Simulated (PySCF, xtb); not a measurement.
Homolysis of single bonds, series B OH-I. Isolated molecules, 0 K electronic values unless said otherwise. One relaxed conformer stands for each flexible species; it need not be the lowest. Strings in code marks are SMILES. In the def2 sets, heavy atoms carry core potentials. Quantity: homolytic bond dissociation enthalpy at 298 K (no spin–orbit term). Thermal and zero-point terms are GFN2-xTB rigid-rotor harmonic values (xtb). Level 1: PBE-D3(BJ)/def2-TZVP // CAM-B3LYP-D3(BJ)/def2-TZVP (PySCF). Level 2: TPSSh-D3(BJ)/def2-TZVP // CAM-B3LYP-D3(BJ)/def2-TZVP (PySCF).

```csv
case,level 1 (kcal/mol),level 2 (kcal/mol)
"B–I bond of `OB(O)I` (H–O–B–I torsion -180°, I–B–O–H torsion 180°), giving `O[B]O` (H–O–B–O torsion 0°, O–B–O–H torsion 180°) and `[I]`",85.1,83.1
"B–I bond of `OB(I)I` (H–O–B–I torsion 0°), giving `O[B]I` (H–O–B–I torsion 0°) and `[I]`",86.1,83.4
"O–B bond of `OB(O)I` (H–O–B–I torsion -180°, I–B–O–H torsion 180°), giving `O[B]I` (H–O–B–I torsion 0°) and `[OH]`",138.6,withheld
"O–B bond of `OB(I)I` (H–O–B–I torsion 0°), giving `I[B]I` and `[OH]`",142.6,136.6
"O–B bond of `OB(O)O`, giving `O[B]O` (H–O–B–O torsion 0°, O–B–O–H torsion 180°) and `[OH]`",145.6,140.9
```

### Question
Fit level 2 = a + b·x to the 4 complete rows by least squares, with x = level 1 in kcal/mol. Give a, b and the rms residual, and predict the withheld value.

### Answer
Means of the 4 rows: x̄ = 114.85, ȳ = 111 kcal/mol. Σ(x − x̄)² = 3427.2 and Σ(x − x̄)(y − ȳ) = 3253.4, so b = 0.949 and a = ȳ − b·x̄ = 2.01 kcal/mol. The rms residual is 0.56 kcal/mol. At x = 138.6 the line gives 133.5 kcal/mol. The run for O–B bond of `OB(O)I` (H–O–B–I torsion -180°, I–B–O–H torsion 180°), giving `O[B]I` (H–O–B–I torsion 0°) and `[OH]` gave 133.0 kcal/mol, so the line is off by 0.5 kcal/mol, within twice the rms residual.

Codes: PySCF, xtb.
